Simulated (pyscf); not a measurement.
Thermochemistry of product channels of H₃C–Al(CH₃)–F (SMILES [CH3][Al]([CH3])[F]) + HCl (SMILES Cl) on the singlet surface, in kJ/mol, from ωB97M-D3(BJ)/def2-TZVP energies (ideal gas, 1 atm, RRHO with modes under 100 cm⁻¹ raised to 100, one conformer, H₃C–Al(CH₃)–F and H₃C–Al(F)–Cl each with one small imaginary mode left, 12i and 17i cm⁻¹). The entropy of H₃C–Al(F)–Cl includes an R ln 2 for a chiral frozen conformer, though the molecule is achiral once its methyl group turns, so ΔG of the CH₄ channel is too low by RT ln 2. PySCF, gas phase, ωB97X-D3(BJ)/def2-SVP geometries.

```
products                                                                  ΔE  ΔH(298 K)  ΔG(600 K)  ΔG(900 K)
--------------------------------------------------------------------  ------  ---------  ---------  ---------
CH₄ (SMILES C) + H₃C–Al(F)–Cl (SMILES [CH3][Al]([F])[Cl])             -170.4     -160.9     -156.1     -151.2
H₃C–Al(F)–CH₂–Cl (SMILES [CH3][Al]([F])[CH2]Cl) + H₂ (SMILES [H][H])   +87.2      +77.1      +95.4     +102.5
```

These are energies of the channels, which say nothing of barriers.
